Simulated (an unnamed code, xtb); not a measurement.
Species: AlF$_{3}$ (charge 0, singlet). SMILES: [F][Al]([F])[F]

Atoms: Al1, F2, F3, F4. Bonds: Al1-F2, Al1-F3, Al1-F4.

Optimised bond lengths (Å) and angles (degrees) at several levels: GFN2-xTB with xtb; PBE/def2-TZVP with the unnamed code; wB97X-V/def2-TZVP with the unnamed code.

| coordinate | GFN2-xTB | PBE/def2-TZVP | wB97X-V/def2-TZVP |
|---|---|---|---|
| Al1-F2 | 1.631 | ___ | 1.634 |
| F2-Al1-F3 | 120.0 | 120.0 | 120.0 |

Question: One entry is withheld; supply it.

Answer: 
- Al1-F2, PBE/def2-TZVP: 1.647
